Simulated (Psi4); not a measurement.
**B2PLYP/6-311+G(d,p) (density fitting for correlation) run of CHClF2 (difluorochloromethane)**

What is the vertical singlet–triplet gap of CHClF2 (difluorochloromethane) at B2PLYP/6-311+G** (density fitting for correlation)? 

The results are computed with Psi4 1.11.

2 further runs of the same task are left out: 2 set aside as unsound or not needed.

## Step 1: The molecule

CHClF2 has 5 atoms, charge 0, and is taken as a singlet. SMILES: `FC(F)Cl`. The coordinates come from a PBE0-D4/def2-TZVP relaxation.

Bond lengths: F1–C2 1.334 Å, C2–F3 1.334 Å, C2–Cl4 1.763 Å, C2–H5 1.090 Å. Angles: F1–C2–F3 108.3°, F1–C2–Cl4 109.7°, F3–C2–Cl4 109.7°, F1–C2–H5 110.0°, F3–C2–H5 110.0°, Cl4–C2–H5 109.0°.

## Step 2: The energy at B2PLYP/6-311+G(d,p) (density fitting for correlation)

The input, calc.dat:

```
memory 1600 MB

molecule {
  0 1
  F      0.038900    -0.568100     1.222300
  C      0.109400     0.023600     0.028300
  F      0.844200    -0.745900    -0.776900
  Cl    -1.511000     0.208900    -0.640800
  H      0.568600     1.007800     0.125800
  units angstrom
  symmetry c1
  no_reorient
  no_com
}

set basis 6-311+G**
set puream true
set e_convergence 1e-09
set d_convergence 1e-08
set scf_type pk
set dft_radial_points 99
set dft_spherical_points 590
set num_frozen_docc 8

e, wfn = energy("b2plyp", return_wfn=True)
```

On the command line:

```console
psi4 calc.dat calc.out -n 1
```

calc.out:

```text
[...]
  Running in c1 symmetry.
[...]
  Nuclear repulsion =  168.406744960820134
[...]
  Multiplicity = 1
[...]
  Nalpha       = 21
  Nbeta        = 21
[...]
    Number of basis functions: 102
[...]
   @RKS iter   1:  -698.07941081050558   -2.20152e-01   3.98305e-03 ADIIS/DIIS
[...]
   @RKS iter  11:  -698.12938049411821    1.13687e-12   6.42908e-09 DIIS
[...]
    Orbital Energies [Eh]
    ---------------------
    Doubly Occupied:
       1A   -102.953146     2A    -25.408213     3A    -25.408170
       4A    -10.866738     5A     -9.949156     6A     -7.590930
       7A     -7.583612     8A     -7.583535     9A     -1.480366
      10A     -1.413811    11A     -1.008380    12A     -0.818509
      13A     -0.699121    14A     -0.685911    15A     -0.650251
      16A     -0.567528    17A     -0.543405    18A     -0.539100
      19A     -0.464727    20A     -0.408640    21A     -0.405577
[...]
  @RKS Final Energy:  -698.12938049411821
   => Energetics <=
    Nuclear Repulsion Energy =            168.4067449608201343
    One-Electron Energy =               -1300.2202135785130395
    Two-Electron Energy =                 459.9419008931795361
    DFT Exchange-Correlation Energy =     -26.2578127696047865
    Empirical Dispersion Energy =           0.0000000000000000
    VV10 Nonlocal Energy =                  0.0000000000000000
    Total Energy =                       -698.1293804941182088
[...]
 Multipole Moments:
 ------------------------------------------------------------------------------------
     Multipole            Electronic (a.u.)      Nuclear  (a.u.)        Total (a.u.)
 ------------------------------------------------------------------------------------
 L = 1.  Multiply by 2.5417464519 to convert [e a0] to [Debye]
 Dipole X            :         31.3917907          -31.2071262            0.1846645
 Dipole Y            :         14.0878001          -13.4648656            0.6229345
 Dipole Z            :         12.4709021          -12.4521613            0.0187408
 Magnitude           :                                                    0.6499997
[...]
```

Run time: 14 s. Hardware: 1 thread of Intel Xeon 6975P-C (Granite Rapids), shared host; peak memory 0.64 GiB.

## Step 3: The triplet at the same level

The input, run.py:

```python
import psi4

psi4.set_memory('1600 MB')
psi4.set_num_threads(1)
psi4.core.set_output_file('psi4.out', False)

m = psi4.geometry("""
0 3
F      0.038900    -0.568100     1.222300
C      0.109400     0.023600     0.028300
F      0.844200    -0.745900    -0.776900
Cl    -1.511000     0.208900    -0.640800
H      0.568600     1.007800     0.125800
symmetry c1
""")

options = {'basis': '6-311+G**', 'reference': 'uks', 'puream': True, 'e_convergence': 1e-09, 'd_convergence': 1e-08, 'scf_type': 'pk', 'dft_radial_points': 99, 'dft_spherical_points': 590, 'num_frozen_docc': 8, 'maxiter': 100}
psi4.set_options(options)

e, wfn = psi4.energy("b2plyp", return_wfn=True)
print(f'total energy {e:.8f} hartree = {e * 27.211386:.5f} eV')
for k, v in sorted(psi4.core.scalar_variables().items()):
    print(f'{k:45s} {v:18.10f}')
```

On the command line:

```console
python run.py
```

psi4.out:

```text
[...]
  Running in c1 symmetry.
[...]
  Nuclear repulsion =  168.406744960820134
[...]
  Multiplicity = 3
[...]
  Nalpha       = 22
  Nbeta        = 20
[...]
    Number of basis functions: 102
[...]
   @UKS iter   1:  -697.80066889127806    5.85901e-02   3.89478e-03 ADIIS/DIIS
[...]
   @UKS iter  17:  -697.86228934236090   -8.75389e-12   7.22895e-09 DIIS
[...]
   @S^2 Observed:                2.006551422E+00
[...]
    Orbital Energies [Eh]
    ---------------------
    Alpha Occupied:
       1A   -103.040803     2A    -25.385144     3A    -25.385109
       4A    -10.772765     5A    -10.031638     6A     -7.684723
       7A     -7.667775     8A     -7.660895     9A     -1.457592
      10A     -1.391131    11A     -1.083352    12A     -0.820478
      13A     -0.681779    14A     -0.667714    15A     -0.663659
      16A     -0.553191    17A     -0.552237    18A     -0.520227
      19A     -0.518312    20A     -0.469550    21A     -0.467403
      22A     -0.142352
    Alpha Virtual:
      23A      0.027473    24A      0.056648    25A      0.067155
[...]
  @UKS Final Energy:  -697.86228934236090
   => Energetics <=
    Nuclear Repulsion Energy =            168.4067449608201343
    One-Electron Energy =               -1299.5544107869520758
    Two-Electron Energy =                 459.5593489798112046
    DFT Exchange-Correlation Energy =     -26.2739724960401055
    Empirical Dispersion Energy =           0.0000000000000000
    VV10 Nonlocal Energy =                  0.0000000000000000
    Total Energy =                       -697.8622893423608957
[...]
 Multipole Moments:
 ------------------------------------------------------------------------------------
     Multipole            Electronic (a.u.)      Nuclear  (a.u.)        Total (a.u.)
 ------------------------------------------------------------------------------------
 L = 1.  Multiply by 2.5417464519 to convert [e a0] to [Debye]
 Dipole X            :         -0.4738594            0.3419783           -0.1318811
 Dipole Y            :         -1.0463042            1.6382840            0.5919798
 Dipole Z            :         -0.0980173           -0.0079884           -0.1060057
 Magnitude           :                                                    0.6156866
[...]
```

On the terminal:

```text
total energy -698.08225978 hartree = -18995.78583 eV
B2PLYP DOUBLE-HYBRID CORRECTION ENERGY             -0.2199704368
B2PLYP TOTAL ENERGY                              -698.0822597792
CURRENT ENERGY                                   -698.0822597792
CURRENT REFERENCE ENERGY                         -697.8622893424
DD SOLVATION ENERGY                                 0.0000000000
DFT FUNCTIONAL TOTAL ENERGY                      -697.8622893424
DFT TOTAL ENERGY                                 -698.0822597792
DFT VV10 ENERGY                                     0.0000000000
DFT XC ENERGY                                     -26.2739724960
DOUBLE-HYBRID CORRECTION ENERGY                    -0.2199704368
GRID ELECTRONS ALPHA                               21.9999999272
GRID ELECTRONS BETA                                19.9999999371
GRID ELECTRONS TOTAL                               41.9999998643
NUCLEAR REPULSION ENERGY                          168.4067449608
ONE-ELECTRON ENERGY                             -1299.5544107870
PCM POLARIZATION ENERGY                             0.0000000000
PE ENERGY                                           0.0000000000
SCF ITERATION ENERGY                             -697.8622893424
SCF ITERATIONS                                     17.0000000000
SCF TOTAL ENERGY                                 -697.8622893424
TWO-ELECTRON ENERGY                               459.5593489798
XC GRID RADIAL POINTS                              99.0000000000
XC GRID SPHERICAL POINTS                          590.0000000000
XC GRID TOTAL POINTS                           282278.0000000000
```

It took 25 s on 1 thread of Intel Xeon 6975P-C (Granite Rapids), shared host; peak memory 0.65 GiB.

## Step 4: Summary of results

At B2PLYP/6-311+G** (density fitting for correlation), 8 core orbitals frozen:

| quantity | value |
| --- | --- |
| singlet: total energy | -698.35593 Eh |
| singlet: HOMO energy (SCF part's orbitals) | -11.04 eV |
| singlet: LUMO energy (SCF part's orbitals) | 0.82 eV |
| singlet: HOMO–LUMO gap (SCF part's orbitals) | 11.86 eV |
| triplet: total energy | -698.08226 Eh |
| triplet: HOMO energy (SCF part's orbitals) (highest over α and β) | -3.87 eV |
| triplet: ⟨S²⟩ | 2.007 |
| vertical energy of the triplet above the singlet | 7.447 eV |

In words: At this shape the triplet lies 7.45 eV (172 kcal/mol) above the singlet.
